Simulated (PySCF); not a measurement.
Constitutional and geometric isomers with formula C4H6. All species are isolated molecules in the gas phase. Strings in code marks are SMILES.

All values below come from PySCF 2.14.0 with PBE-D3(BJ)/def2-TZVP // CAM-B3LYP-D3(BJ)/def2-TZVP. Excitations are Tamm–Dancoff values on a coarser integration grid. The basis has no diffuse functions, so Rydberg states are missing or too high.

```csv
species,dipole moment (D),HOMO (eV),S1 excitation (TDA) (eV),T1 excitation (TDA) (eV)
`C#CCC`,0.85,-6.46,6.59,5.54
`C1[C@H]2C[C@@H]12`,0.72,-5.86,6.91,6.59
`C1C(=C)C1`,0.46,-6.30,6.32,4.47
```
